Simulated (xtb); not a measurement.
xtb input:

```bash
xtb mol.xyz --gfn 2 --sp --chrg 0 --uhf 1
```
mol.xyz:
```
6

O      1.08859699     0.24944285    -0.42728356
C      0.04658452     0.36233721     0.22026559
H     -0.09897970     1.22977934     0.88845632
C     -1.01080777    -0.58309006     0.15832965
H     -1.91279587    -0.45200395     0.74149328
H     -0.91166091    -1.44880109    -0.48325255
```

Question: Which total energy does the run end on?

Answer: -9.77018 Eh (GFN2-xTB).
